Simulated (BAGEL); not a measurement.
**[NO2]+ (SMILES O=[N+]=O): HF/STO-3G (density fitting with qzvpp-jkfit)**

Aim: the energy change on altering one bond length of [NO2]+ at HF/STO-3G (density fitting with qzvpp-jkfit), from 2 runs. 

The results are computed with BAGEL 1.2.2.

## 1. The system as given

[NO2]+: 3 atoms, total charge +1, spin state singlet. SMILES: `O=[N+]=O`. Geometry: relaxed at GFN2-xTB.

Bond lengths: O1–N2 1.091 Å, N2–O3 1.091 Å. Angles: O1–N2–O3 180.0°.

## 2. A single-point energy at HF/STO-3G (density fitting with qzvpp-jkfit)

The input, input.json:

```json
{ "bagel" : [

{
  "title" : "molecule",
  "basis" : "sto-3g",
  "df_basis" : "qzvpp-jkfit",
  "angstrom" : "true",
  "geometry" : [
    { "atom" : "O", "xyz" : [      -0.563200,       0.911190,      -0.206000 ] },
    { "atom" : "N", "xyz" : [      -0.000010,      -0.000010,       0.000000 ] },
    { "atom" : "O", "xyz" : [       0.563210,      -0.911180,       0.206000 ] }
  ]
},

{ "title" : "hf", "charge" : 1 },

{ "title" : "print", "file" : "orbitals.molden", "orbitals" : "true" }

]}
```

On the command line:

```bash
BAGEL_NUM_THREADS=1 BAGEL input.json > input.out
```

The log of the run:

```text
* using 1 threads per process

  ===============================================================
  ===============================================================

  *** Geometry ***

  { "atom" : "O", "xyz" : [     -1.064294,      1.721900,     -0.389284 ] },
  { "atom" : "N", "xyz" : [     -0.000019,     -0.000019,      0.000000 ] },
  { "atom" : "O", "xyz" : [      1.064313,     -1.721881,      0.389284 ] },

  Number of auxiliary basis functions:      231

  Since a DF basis is specified, we compute 2- and 3-index integrals:
    o Being stored without compression. Storage requirement is 0.000 GB

  Number of basis functions:       15
  Number of electrons      :       23

    * METHOD: MOLECULE                             0.03

  *** RHF ***

  === Nuclear Repulsion ===
    69.8569293630

      * DIIS with orbital gradients will be used.

  === RHF iteration (sto-3g) ===
      0       -200.75445752          0.05545613           0.00
      1       -200.86598180          0.02949344           0.00
      2       -200.90330503          0.00096656           0.00
      3       -200.90338723          0.00012250           0.00
      4       -200.90338900          0.00003804           0.00
      5       -200.90338919          0.00000753           0.00
      6       -200.90338919          0.00000075           0.00
      7       -200.90338919          0.00000006           0.00
      8       -200.90338919          0.00000001           0.00
    * SCF iteration converged.

    * Permanent dipole moment:
           (    0.000007,     0.000018,    -0.000002) a.u.

    * METHOD: HF                                   0.03

    * METHOD: PRINT                                0.00

  ===============================================================
```

It took 0.18 s on 1 thread of Arm Neoverse V2, shared host.

## 3. The distorted shape

The input, calc.json:

```json
{ "bagel" : [

{
  "title" : "molecule",
  "basis" : "sto-3g",
  "df_basis" : "qzvpp-jkfit",
  "angstrom" : "true",
  "geometry" : [
    { "atom" : "O", "xyz" : [   -0.844774,    1.366756,   -0.308992 ] },
    { "atom" : "N", "xyz" : [   -0.000010,   -0.000010,    0.000000 ] },
    { "atom" : "O", "xyz" : [    0.563210,   -0.911180,    0.206000 ] }
  ]
},
{ "title" : "hf", "charge" : 1 },
{ "title" : "print", "file" : "orbitals.molden", "orbitals" : "true" }

]}
```

On the command line:

```bash
BAGEL_NUM_THREADS=1 BAGEL calc.json > calc.out
```

The log of the run:

```text
* using 1 threads per process

  ===============================================================
  ===============================================================

  *** Geometry ***

  { "atom" : "O", "xyz" : [     -1.596391,      2.582795,     -0.583910 ] },
  { "atom" : "N", "xyz" : [     -0.000019,     -0.000019,      0.000000 ] },
  { "atom" : "O", "xyz" : [      1.064313,     -1.721881,      0.389284 ] },

  Number of auxiliary basis functions:      231

  Since a DF basis is specified, we compute 2- and 3-index integrals:
    o Being stored without compression. Storage requirement is 0.000 GB

  Number of basis functions:       15
  Number of electrons      :       23

    * METHOD: MOLECULE                             0.03

  *** RHF ***

  === Nuclear Repulsion ===
    57.6973145965

      * DIIS with orbital gradients will be used.

  === RHF iteration (sto-3g) ===
      0       -200.51074715          0.08133253           0.00
      1       -198.48539114          0.21250942           0.00
      2       -200.80713669          0.03660817           0.00
      3       -200.85775466          0.01395443           0.00
      4       -200.87087517          0.00344984           0.00
      5       -200.87228432          0.00081302           0.00
      6       -200.87232578          0.00007899           0.00
      7       -200.87232659          0.00003536           0.00
      8       -200.87232672          0.00001350           0.00
      9       -200.87232674          0.00000340           0.00
     10       -200.87232674          0.00000147           0.00
     11       -200.87232674          0.00000007           0.00
     12       -200.87232674          0.00000003           0.00
     13       -200.87232674          0.00000002           0.00
     14       -200.87232674          0.00000001           0.00
    * SCF iteration converged.

    * Permanent dipole moment:
           (   -0.334109,     0.540551,    -0.122206) a.u.

    * METHOD: HF                                   0.04

    * METHOD: PRINT                                0.00

  ===============================================================
```

Run time: 0.18 s. Hardware: 1 thread of Arm Neoverse V2, shared host.

## 4. Outcome

At HF/STO-3G (density fitting with qzvpp-jkfit):

```
                                                         quantity          value
                                        first shape: total energy  -200.90339 Eh
                                         first shape: HOMO energy      -24.00 eV
                                         first shape: LUMO energy       -5.70 eV
                                       first shape: HOMO–LUMO gap       18.30 eV
                                    distorted shape: total energy  -200.87233 Eh
                                     distorted shape: HOMO energy      -19.74 eV
                                     distorted shape: LUMO energy       -7.42 eV
                                   distorted shape: HOMO–LUMO gap       12.32 eV
energy change with the O1–N2 bond stretched from 1.091 to 1.636 Å       0.845 eV
```

What this shows: With the O1–N2 bond stretched from 1.091 to 1.636 Å the energy rises by 0.85 eV (81.6 kJ/mol). The first shape isn't relaxed at this level, so the change isn't measured from a minimum. A restricted reference can't describe the breaking bond well at this length.
